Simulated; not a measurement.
System: hcp Zn. Method: PBE (plane waves, PAW).

Run with plane-wave cutoff 520 eV, 30×30×14 k mesh (along the axes of the cell as run), Fermi–Dirac smearing of a width set by the program, scalar-relativistic PAW data made under PBE.

Computed at the level's own relaxed cell.

Hill averages of the elastic tensor: K = 67.0 GPa, G = 41.8 GPa. Volume 15.241 Å³/atom, mean atomic mass 65.409 u.

Q: Work out the density, the sound velocities of a polycrystal and the elastic Debye temperature, and Pugh's ratio at this level.

A: ρ = 1.66054 × 65.409/15.241 = 7.126 g/cm³. v_l = √[(K + 4G/3)/ρ] = 4.150 km/s and v_t = √(G/ρ) = 2.422 km/s. The mean follows from 3/v_m³ = 1/v_l³ + 2/v_t³: v_m = 2.686 km/s. Θ_D = (ħ/k_B) v_m (6π²/V)^(1/3) = 76.38 K Å s/km × 2.686 × 1.5721 Å⁻¹ = 323 K, counting all atoms of the cell. K/G = 1.60, to be set beside Pugh's rough bound of 1.75 between brittle and ductile metals.

The program is a code for electronic structure.
